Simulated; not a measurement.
Born–Oppenheimer molecular dynamics of H₅SSi (7 atoms, charge 0, multiplicity 2). It starts at the highest image of a converged band. Of that band: A vibrational analysis at the climbing image gives one clearly imaginary mode, 384i cm⁻¹, and a faint second one (40i cm⁻¹) that may be numerical noise or a soft torsion: probably a first-order saddle point.

Computed with UKS B3LYP-D4/def2-mTZVP.

```json
{
 "ensemble": "NVE (velocity Verlet)",
 "time step": "0.5 fs",
 "steps asked": "200",
 "starting velocities drawn for": "100 K",
 "seed": "2636"
}
```

Frames 2.5 fs apart, positions in Å, forces in eV/Å.

Velocities at 20.0 fs (Å/ps):

```
H -12.00 -4.96 42.99
Si 0.40 1.09 -1.59
S -0.26 0.04 0.06
H 6.88 -0.05 8.50
H -2.84 -6.62 -14.15
H 3.89 -15.67 -4.03
H 1.27 -4.38 9.19
```

```xyz
7
Properties=species:S:1:pos:R:3:forces:R:3 time_fs=20.0 energy_less_start_eV=-0.086 T=233
H 0.223 -0.134 -0.544 -0.11 -0.18 0.44
Si -0.290 -0.328 0.945 0.37 0.35 0.27
S 0.667 0.134 -2.236 0.14 0.00 -0.49
H -0.439 -1.763 1.252 -0.03 -0.10 -0.07
H -1.601 0.367 1.005 0.12 -0.01 0.13
H 0.758 0.268 1.862 -0.48 -0.12 -0.31
H 0.718 1.461 -1.973 -0.01 0.06 0.03
7
Properties=species:S:1:pos:R:3:forces:R:3 time_fs=22.5 energy_less_start_eV=-0.077 T=219
H 0.192 -0.151 -0.431 0.31 -0.05 -0.68
Si -0.288 -0.325 0.941 -0.21 -0.28 1.15
S 0.667 0.134 -2.236 0.16 -0.07 -0.62
H -0.423 -1.765 1.271 -0.07 0.02 -0.14
H -1.605 0.351 0.975 0.05 0.07 0.24
H 0.755 0.228 1.845 -0.23 0.17 0.00
H 0.721 1.454 -1.948 0.00 0.14 0.06
7
Properties=species:S:1:pos:R:3:forces:R:3 time_fs=25.0 energy_less_start_eV=0.043 T=34
H 0.181 -0.171 -0.361 0.80 0.11 -2.04
Si -0.288 -0.323 0.940 -0.98 -0.88 2.08
S 0.667 0.134 -2.238 0.16 0.07 -0.59
H -0.411 -1.766 1.281 -0.12 0.08 -0.16
H -1.606 0.339 0.958 -0.03 0.14 0.28
H 0.739 0.198 1.829 0.17 0.48 0.41
H 0.724 1.453 -1.921 -0.01 0.00 0.02
7
Properties=species:S:1:pos:R:3:forces:R:3 time_fs=27.5 energy_less_start_eV=-0.040 T=161
H 0.213 -0.186 -0.400 0.43 0.01 -1.06
Si -0.289 -0.322 0.943 -0.64 -0.80 1.08
S 0.667 0.134 -2.240 0.16 0.25 -0.51
H -0.407 -1.764 1.282 -0.14 0.03 -0.14
H -1.609 0.335 0.958 -0.02 0.15 0.24
H 0.731 0.195 1.835 0.22 0.53 0.44
H 0.727 1.452 -1.893 -0.01 -0.16 -0.05
7
Properties=species:S:1:pos:R:3:forces:R:3 time_fs=30.0 energy_less_start_eV=-0.100 T=254
H 0.269 -0.200 -0.501 -0.14 -0.08 0.34
Si -0.291 -0.323 0.949 0.23 -0.31 0.03
S 0.667 0.135 -2.244 0.13 0.23 -0.36
H -0.410 -1.760 1.275 -0.13 -0.09 -0.09
H -1.612 0.340 0.972 0.05 0.11 0.14
H 0.735 0.223 1.865 -0.14 0.27 0.03
H 0.729 1.443 -1.867 0.00 -0.13 -0.09
7
Properties=species:S:1:pos:R:3:forces:R:3 time_fs=32.5 energy_less_start_eV=-0.044 T=169
H 0.319 -0.218 -0.588 -0.33 -0.05 0.66
Si -0.293 -0.325 0.955 0.65 0.10 -0.10
S 0.668 0.136 -2.248 0.07 0.01 -0.17
H -0.421 -1.760 1.262 -0.09 -0.14 -0.03
H -1.613 0.351 0.994 0.11 0.04 0.03
H 0.730 0.266 1.898 -0.44 -0.04 -0.33
H 0.731 1.427 -1.847 0.02 0.09 -0.08
7
Properties=species:S:1:pos:R:3:forces:R:3 time_fs=35.0 energy_less_start_eV=-0.004 T=107
H 0.350 -0.239 -0.637 -0.34 0.01 0.55
Si -0.294 -0.327 0.960 0.60 0.18 -0.08
S 0.669 0.137 -2.253 0.03 -0.14 0.00
H -0.437 -1.769 1.248 -0.03 -0.05 0.02
H -1.606 0.364 1.018 0.10 -0.01 -0.06
H 0.701 0.307 1.912 -0.38 -0.20 -0.38
H 0.735 1.416 -1.830 0.03 0.21 -0.07
7
Properties=species:S:1:pos:R:3:forces:R:3 time_fs=37.5 energy_less_start_eV=0.007 T=89
H 0.360 -0.260 -0.652 -0.34 0.08 0.50
Si -0.293 -0.328 0.965 0.24 -0.04 -0.33
S 0.669 0.138 -2.257 0.02 -0.04 0.13
H -0.456 -1.780 1.235 0.03 0.10 0.06
H -1.595 0.378 1.039 0.01 -0.04 -0.14
H 0.651 0.338 1.905 0.01 -0.15 -0.11
H 0.740 1.416 -1.818 0.03 0.09 -0.11
7
Properties=species:S:1:pos:R:3:forces:R:3 time_fs=40.0 energy_less_start_eV=0.020 T=69
H 0.350 -0.276 -0.638 -0.35 0.12 0.60
Si -0.292 -0.329 0.970 -0.15 -0.29 -0.77
S 0.670 0.138 -2.262 0.03 0.13 0.17
H -0.472 -1.786 1.226 0.08 0.18 0.11
H -1.583 0.388 1.051 -0.09 -0.06 -0.20
H 0.602 0.359 1.892 0.47 0.01 0.26
H 0.747 1.422 -1.813 0.01 -0.10 -0.16
7
Properties=species:S:1:pos:R:3:forces:R:3 time_fs=42.5 energy_less_start_eV=-0.009 T=114
H 0.319 -0.285 -0.587 -0.34 0.13 0.77
Si -0.292 -0.331 0.973 -0.26 -0.19 -0.92
S 0.671 0.139 -2.266 0.05 0.15 0.01
H -0.484 -1.782 1.223 0.09 0.10 0.18
H -1.576 0.395 1.052 -0.13 -0.08 -0.22
H 0.578 0.381 1.893 0.57 -0.01 0.32
H 0.755 1.422 -1.817 0.01 -0.10 -0.13
7
Properties=species:S:1:pos:R:3:forces:R:3 time_fs=45.0 energy_less_start_eV=-0.098 T=251
H 0.269 -0.286 -0.492 -0.14 0.12 0.52
Si -0.291 -0.334 0.974 -0.19 0.25 -0.29
S 0.672 0.140 -2.270 0.08 0.00 -0.28
H -0.490 -1.772 1.231 0.08 -0.06 0.25
H -1.577 0.397 1.039 -0.10 -0.11 -0.17
H 0.587 0.402 1.911 0.26 -0.27 0.00
H 0.763 1.418 -1.828 0.01 0.07 -0.03
7
Properties=species:S:1:pos:R:3:forces:R:3 time_fs=47.5 energy_less_start_eV=-0.084 T=230
H 0.213 -0.280 -0.372 0.52 0.14 -1.00
Si -0.292 -0.335 0.975 -0.55 0.50 1.48
S 0.674 0.141 -2.274 0.09 -0.10 -0.44
H -0.492 -1.765 1.254 0.06 -0.14 0.27
H -1.584 0.393 1.017 -0.04 -0.12 -0.06
H 0.610 0.406 1.929 -0.09 -0.46 -0.29
H 0.772 1.417 -1.842 0.02 0.17 0.04
```

Of the whole run (100 fs, mean temperature of the second half 228 K): The conserved energy stayed within 0.14 meV per atom of its start (net change -0.018 meV per atom), so the integration is sound. The system heated up, since it started high on the potential surface and ran downhill. A run of 0.1 ps of so small a system gives no equilibrium averages.

The run took 3.6 min on 2 threads of Arm Neoverse V2, on a shared host, peak memory 0.14 GiB.
